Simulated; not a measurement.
PBE against CCSD(T) for [H3Si]+. Each level is taken at its own relaxed geometries (where no basis is named, def2-TZVP; correlated levels with the program's default frozen cores; DFT functionals carry a dispersion term only where D3 is named; B3LYP without a tag has the VWN-RPA local term).

The structure compared is the lowest at CCSD(T) among those that both levels reach and that pass the checks made (modes over 15 cm⁻¹, clear bonding, no singlet with degenerate open orbitals and, where defined, T1 under 0.022 for singlets or 0.03 for open shells and <S²> within 0.1 of the pure value). Its geometry at CCSD(T):

```xyz
4

Si     0.0000     0.0000     0.0000
H     -0.6176     1.3293    -0.0034
H      1.4599    -0.1299    -0.0134
H     -0.8423    -1.1994     0.0167
```
Charge +1, spin multiplicity 1.

```csv
quantity,B3LYP/6-31G*,HF/6-31G*,HF/STO-3G,PBE,r2SCAN,B3LYP (VWN5),PBE0,CCSD(T),PBE − CCSD(T)
mean Si–H bond of the singlet (Å),1.473,1.454,1.436,1.483,1.470,1.468,1.472,1.466,+0.017
highest mode of the singlet (cm⁻¹),2393,2565,2893,2280,2349,2351,2349,2384,-104
harmonic zero-point energy of the singlet (kcal/mol),14.02,15.12,16.69,13.40,13.83,13.87,13.83,14.05,-0.65
```

Singlets are unrestricted at B3LYP/6-31G*, HF/6-31G*, HF/STO-3G, PBE, r2SCAN, B3LYP (VWN5), PBE0, CCSD(T). CCSD(T) started from a stationary point reached with PBE0/def2-TZVP. Only some starts were tried; other isomers or loose complexes may lie lower. Multiplicity 3 is left out (borderline bonding at CCSD(T)). Modes are matched by rank, not by symmetry. 

CCSD(T) is a level with limits of its own, so these are differences from it and not errors. Differences are taken before rounding.
Bonds are judged by distance (1.2 times the sum of covalent radii, 1.32 for bridging hydrogen, 1.5 where pieces are held stiffly; atoms across a flat four-ring of two O, N, S or halogen bridges, and doubly bridged s-block atoms, are not joined).
